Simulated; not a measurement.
The input, for the program:

```yaml
crystal:
  periodic: [false, false, false]
  atoms:
    - {symbol: Al, position_ang: [-0.015433, -0.009008, 1.454632]}
    - {symbol: O, position_ang: [-0.016266, -0.025151, -0.230991]}
    - {symbol: H, position_ang: [0.031698, 0.034159, -1.223641]}
basis:
  gaussian: {orbitals: cc-pVTZ, fitting: {mean_field: def2-universal-jkfit}}
correlation: {active_space: {ras: {orbitals: [5, 0, 67], electrons: 10, max_holes: 2, max_particles: 2}, fixed_orbitals: true}}
output: {forces: true}
```

```sh
$ dft run in.yaml --threads 1 --pin off --events-out ev --progress --plain --max-ram 2393MiB
```

The program prints:

```
223 factors; integrals over basis functions are off by at most 8.7e-1 eV
mean field evaluation 1: about -8634.8525 eV, gradient 4.1e1 eV
mean field evaluation 2: about -8636.2931 eV, gradient 3.3e1 eV
mean field evaluation 4: about -8638.0338 eV, gradient 4.4e-1 eV
mean field evaluation 8: about -8638.0352 eV, gradient 8.7e-7 eV
mean field -8638.03520827 eV, -317.4419388334 hartree, gradient 8.7e-7 eV, S^2 0.000000; 0 other end points of the search recorded, 0 dependent functions left out
reference -8638.03520827 eV, -317.4419388334 hartree; 11, 11 occupied and 67, 67 virtual orbitals, 223 factors
Error: with vectors over 80980 determinants and the model space of their search the run needs 2.60 GiB of the host's memory, and 2.33 GiB are given
refused for memory
```

The run gave no result to rely on (out of memory).

Ran on 1 thread of Arm Neoverse V1, shared host: 0.45 s wall, 0.13 GiB peak host memory.
